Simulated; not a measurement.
Input file:

```yaml
crystal:
  periodic: [false, false, false]
  atoms:
    - {symbol: Ge, position_ang: [0.000000, 0.012470, 1.180663]}
    - {symbol: Ge, position_ang: [0.000000, -0.035053, -1.223938]}
    - {symbol: H, position_ang: [0.000000, 1.323657, 2.235782]}
    - {symbol: H, position_ang: [0.000000, -1.255956, 2.068039]}
    - {symbol: H, position_ang: [0.000000, 1.559809, -1.185037]}
basis:
  gaussian: {orbitals: cc-pVDZ}
magnetization: {spin_polarized: true, initial_magnetization: 1}
hamiltonian: {xc: hf}
output: {orbitals: {seedname: orbitals}}
```

```sh
$ dft run in.yaml --threads 1 --pin off --events-out ev --progress --plain --max-ram 2393MiB
```

Output:

```
786 factors; integrals over basis functions are off by at most 1.2e-3 eV
mean field evaluation 1: about -112990.6554 eV, gradient 7.0e0 eV
mean field evaluation 2: about -112990.6593 eV, gradient 7.0e0 eV
mean field evaluation 4: about -112991.3073 eV, gradient 8.6e-1 eV
mean field evaluation 8: about -112991.3420 eV, gradient 5.5e-2 eV
mean field evaluation 16: about -112991.1209 eV, gradient 1.3e0 eV
mean field evaluation 32: about -112985.8487 eV, gradient 1.1e1 eV
mean field -112991.34208983 eV, -4152.3552335187 hartree, gradient 2.7e-5 eV, S^2 0.763051; 0 other end points of the search recorded, 0 dependent functions left out
reference -112991.34208983 eV, -4152.3552335187 hartree; 34, 33 occupied and 35, 36 virtual orbitals, 786 factors
Total energy: -112991.34208983 eV, -4152.3552335187 hartree
```

Ran on 1 thread of AMD EPYC 9R14, shared host: 2.5 s wall, 0.19 GiB peak host memory.
